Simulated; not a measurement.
**NSiCl, triplet: the ladder up to UCCSDT(Q)**

Geometry: that of the NSiCl, singlet, kept fixed.

```xyz
3

Cl    0.0000    0.0000    1.8590
Si    0.0000    0.0000   -0.1505
N     0.0000    0.0000   -1.7085
```

Basis cc-pVDZ. Correlated methods freeze the noble-gas cores, which leaves 16 electrons in 39 orbitals. Prefix R: restricted or restricted open-shell reference; prefix U: unrestricted. Active spaces: valence = (14e, 11o, short of the full valence) chosen from the atoms' valence shells.

Full CI isn't at hand for all of this; UCCSDT(Q) serves as the reference, and is uncertain by about the last step of the cluster series. The frozen core follows each run's orbitals, which can shift R against U totals by a few meV.

For open shells CISD is restricted-active-space CI with the open shells as a complete middle space.

* UHF ⟨S²⟩: 2.050
* T1 diagnostic (RCCSD): 0.0253
* largest doubles amplitude (RCCSD): 0.094
* T1 diagnostic (UCCSD): 0.0308

```
   level  E − E(RHF) (eV)
     UHF          -0.1715
    RMP2          -9.6893
    UMP2          -9.5618
   RCCSD         -10.3912
   UCCSD         -10.3937
RCCSD(T)         -10.8070
UCCSD(T)         -10.7998
```

(1) Estimate how far UCCSDT(Q) in cc-pVDZ lies from RCCSD(T). The table doesn't fix it; the size of (T) and the diagnostics are the guide.

(1) UCCSDT(Q) in cc-pVDZ lies 2.26 kcal/mol below RCCSD(T), which is 24 % of the (T) step (-9.59 kcal/mol). The diagnostics are small and the rest is a small part of (T), but (T) is large here. The miss exceeds 1 kcal/mol.

The other levels:

| level | E − E(UCCSDT(Q)) (kcal/mol) | share of correlation (%) | wall time |
| --- | --- | --- | --- |
| CISD | 37.95 | 84.91 | 31 s |
| BCCD(T) | 2.34 | 99.07 | 26 s |
| RCCSDT | 1.23 | 99.51 | – |
| UCCSDT | 1.21 | 99.52 | – |
| RCCSDT(Q) | 0.20 | 99.92 | 2.5 min |
| CASSCF (valence space) | 188.77 | 24.94 | – |
| NEVPT2 (valence space) | 37.59 | 85.05 | 26 s |
| MRCISD (valence space) | 20.34 | 91.91 | – |
| MRCISD+Q (valence space) | 3.09 | 98.77 | 48 s |

The correlation energy at UCCSDT(Q), counted from RHF, is -10.905 eV. That run took 2.5 min on 1 thread of Intel Xeon, shared host.

Times hold each run's SCF and search for its determinant on a shared host, so for small cases they say little of a method's own cost; they ran on 1 thread of Intel Xeon.

Natural occupations of CASSCF (valence space) about the gap: 1.996 1.988 1.954 1.930 1.006 0.987 0.077 0.049 0.018; effectively unpaired electrons, Σ n²(2−n)², 2.06.
